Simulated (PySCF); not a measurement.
C4H6, SMILES C1[C@H]2C[C@@H]12, point group C2v.

Level: PBE0/pcSseg-1 in PySCF (density fitting, grid level 2); geometry and Hessian at that level, cubic constants and property derivatives from steps of ±0.6 along each species' dimensionless normal coordinates, second-order vibrational perturbation theory. The parent has the commonest isotopes.

Equilibrium geometry (Å):

| atom | x | y | z |
| --- | --- | --- | --- |
| C1 | -1.1205 | 0.0927 | -0.3145 |
| C2 | -0.1304 | -0.3332 | 0.7154 |
| C3 | 1.0565 | -0.4761 | -0.1753 |
| C4 | 0.2136 | 0.7523 | -0.2275 |
| H5 | -1.3360 | -0.5720 | -1.1582 |
| H6 | -1.9803 | 0.6668 | 0.0328 |
| H7 | -0.1982 | -0.3284 | 1.7963 |
| H8 | 2.0386 | -0.3833 | 0.2899 |
| H9 | 1.0200 | -1.1876 | -1.0075 |
| H10 | 0.4722 | 1.7874 | -0.0414 |

(1) How much do zero-point and thermal motion change the parent's shieldings?

(2) And the bond lengths, in the parent and with ²H at 6?

The study (212 SCF points, 98 basis functions) took 22 min on 1 thread of Intel Xeon Platinum 8488C, on a host shared with other jobs (rough), peak memory 0.55 GiB, launched as `OMP_NUM_THREADS=1 python ens_run.py task.json out`.

## Answers

(1) 
```json
{"atom": "C1", "σe (ppm)": "154.64", "anharmonic part, 0 K": "-1.51", "harmonic part, 0 K": "-3.60", "Δσ at 0 K": "-5.11", "Δσ at 300 K": "-5.29", "Δσ at 1000 K": "-7.12"}
{"atom": "C2", "σe (ppm)": "187.70", "anharmonic part, 0 K": "-1.19", "harmonic part, 0 K": "-3.95", "Δσ at 0 K": "-5.13", "Δσ at 300 K": "-5.25", "Δσ at 1000 K": "-6.91"}
{"atom": "H5", "σe (ppm)": "31.01", "anharmonic part, 0 K": "-0.23", "harmonic part, 0 K": "-0.44", "Δσ at 0 K": "-0.67", "Δσ at 300 K": "-0.68", "Δσ at 1000 K": "-0.88"}
{"atom": "H6", "σe (ppm)": "30.17", "anharmonic part, 0 K": "-0.19", "harmonic part, 0 K": "-0.51", "Δσ at 0 K": "-0.70", "Δσ at 300 K": "-0.71", "Δσ at 1000 K": "-0.90"}
{"atom": "H7", "σe (ppm)": "30.03", "anharmonic part, 0 K": "-0.12", "harmonic part, 0 K": "-0.50", "Δσ at 0 K": "-0.62", "Δσ at 300 K": "-0.63", "Δσ at 1000 K": "-0.80"}
```

(2) 
```tsv
bond	re (Å)	⟨r⟩ at 0 K	between mean positions	⟨r⟩, labelled
C1–C2	1.4908	1.4997	1.4982	1.4996
C4–C2	1.4783	1.4883	1.4871	1.4883
C1–H5	1.0954	1.1168	1.1022	1.1169
C1–H6	1.0907	1.1114	1.0960	1.1060
C2–H7	1.0830	1.1027	1.0853	1.1026
```
